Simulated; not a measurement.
A nudged elastic band was laid between two geometries of CH5NO (8 atoms, charge 0, multiplicity 1).

Computed with RKS BLYP-D4/def2-SVP.

```yaml
movable_images: 5
climbing_image: yes
spring: 5.0 eV/Å²
optimiser: quadratic models (default)
start_path: through a guess of the saddle point
force_threshold: 0.05 eV/Å
iteration_limit: 60
end_points: relaxed
```

Image 0:

```xyz
8
Properties=species:S:1:pos:R:3
N -0.578 -0.175 -0.786
C 0.298 0.308 0.277
O 0.653 -0.752 1.148
H -0.043 -0.677 -1.508
H -1.073 0.598 -1.248
H -0.253 1.131 0.801
H 1.273 0.734 -0.065
H -0.186 -1.225 1.325
```

Image 6:

```xyz
8
Properties=species:S:1:pos:R:3
N -0.395 -0.268 -0.873
C 0.308 0.303 0.272
O 0.018 -0.431 1.449
H 0.010 0.053 -1.762
H -1.388 0.002 -0.870
H 0.035 1.358 0.521
H 1.399 0.298 0.018
H 0.105 -1.372 1.187
```

Question: What changes between the two ends?

Answer: No bond is made or broken. The dihedral H7–C2–O3–H8 goes from -170 to -74°. The two ends are copies of one structure, up to a mirror image or an exchange of like atoms.

Question: What energy profile does the band end with?

Answer: It converged. The highest image is number 2 of 0 to 6, 1.9 kcal/mol above the ends, which have the same energy within 2 meV. A vibrational analysis at the climbing image gives one clearly imaginary mode, 301i cm⁻¹: a first-order saddle point.

```
image  path coordinate (Å)  energy (kcal/mol)  dihedral H7–C2–O3–H8 (°)
    0                 0.00                0.0                      -170
    1                 0.42                0.8                      -153
    2                 0.85                1.9                      -122
    3                 1.06                1.5                      -105
    4                 1.28                0.8                       -91
    5                 1.49                0.2                       -80
    6                 1.71                0.0                       -74
```

Question: What is the geometry of the highest image?

Answer: 
```xyz
8
Properties=species:S:1:pos:R:3
N -0.479 -0.240 -0.787
C 0.324 0.321 0.297
O 0.394 -0.580 1.401
H 0.052 -0.369 -1.654
H -1.308 0.323 -1.004
H -0.111 1.289 0.645
H 1.360 0.541 -0.058
H -0.140 -1.343 1.103
```

Question: What are the harmonic wavenumbers there?

Answer: 301i, 303, 482, 667, 905, 965, 1071, 1213, 1245, 1294, 1404, 1467, 1586, 2877, 2900, 3423, 3504, 3630 cm⁻¹.

Time of the run: 79 s on 1 thread of Arm Neoverse V1 (shared host), peak memory 0.23 GiB.
